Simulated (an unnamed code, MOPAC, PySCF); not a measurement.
Species: SiF3, net charge 0, doublet state. SMILES: F[Si](F)F
Coordinates optimised at B3LYP-D3(BJ)/def2-TZVP (unnamed code):
```xyz
4

Si     0.2161     0.2098     0.2226
F     -0.7209    -0.7467     1.0769
F     -0.7144     1.1195    -0.6880
F      1.0991    -0.6990    -0.7351
```
Charge 0, spin multiplicity 2.

Unscaled harmonic wavenumbers (cm⁻¹) in rising order, each level at the stationary point that it reaches from this structure (no distance between atoms moves by over 0.3 Å); the order of modes can differ between levels, and a negative number is imaginary. B3LYP-D3(BJ)/def2-TZVP (PySCF, at the structure above): 282, 282, 398, 817, 942, 942.

PM6 (MOPAC), which flattens the pyramidal radical to a planar minimum: 117, 217, 217, 534, 732, 732. Zero-point energy 3.6 against 5.2 kcal/mol; where all levels lie over 400 cm⁻¹, the wavenumbers are on average 0.736 times those of B3LYP-D3(BJ)/def2-TZVP.

B3LYP/6-31G* (unnamed code): 278, 278, 395, 826, 971, 971. Zero-point energy 5.3 against 5.2 kcal/mol; where all levels lie over 400 cm⁻¹, the wavenumbers are on average 1.024 times those of B3LYP-D3(BJ)/def2-TZVP.
